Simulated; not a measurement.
Born–Oppenheimer molecular dynamics of BH6NO (9 atoms, charge 0, multiplicity 1). It starts at the highest image of a converged band. Of that band: The profile has 2 maxima (images 5, 7) with wells between them (image 6): this band takes more than one step, which may be the mechanism or a detour left from its start path. Neighbouring images differ by up to 1.9 eV, so the band resolves the path poorly. A vibrational analysis at the climbing image gives one clearly imaginary mode, 1303i cm⁻¹: a first-order saddle point.

All numbers below come from an electronic-structure code, RKS BLYP-D4/def2-SVP.

```yaml
ensemble: NVE (velocity Verlet)
time_step: 0.5 fs
steps_asked: 200
starting_velocities_drawn_for: 100 K
seed: 9555
```

First frame:

```xyz
9
Properties=species:S:1:pos:R:3
B 0.111 0.373 0.022
O -0.080 -0.147 1.571
H -1.028 -0.339 1.727
N 1.215 -0.257 -0.642
H 2.149 -0.284 -0.230
H 1.244 -0.272 -1.662
H -0.941 0.484 -0.581
H 0.361 1.682 0.576
H 0.095 1.041 1.414
```

(1) How far do the bonds stretch over the last three quarters of this one trajectory? (Pairs bonded in most of those frames.)

Answers

(1) 
```tsv
bond	mean (Å)	spread (Å)	shortest	longest
B1–O2	1.387	0.057	1.27	1.51
B1–N4	1.428	0.049	1.35	1.52
B1–H7	1.230	0.014	1.20	1.26
O2–H3	0.975	0.008	0.96	0.99
N4–H5	1.027	0.008	1.01	1.05
N4–H6	1.023	0.005	1.01	1.03
H8–H9	0.769	0.021	0.74	0.80
```

Mean temperature of the second half: 1993 K. The conserved energy stayed within 0.18 meV per atom of its start (net change -0.0084 meV per atom), so the integration is sound. The kinetic energy rose, since the run started high on the potential surface and went downhill. It ends in pieces (BH4NO + H2), so much of that is their flight and rotation, not heat. A run of 0.1 ps of so small a system gives no equilibrium averages. The orbitals stay closed-shell, which can raise the energy where a bond breaks towards radicals; this wasn't checked here.

Time of the run: 120 s on 1 thread of AMD EPYC 9R45 96-Core Processor (Zen 5) (shared host), peak memory 0.14 GiB.
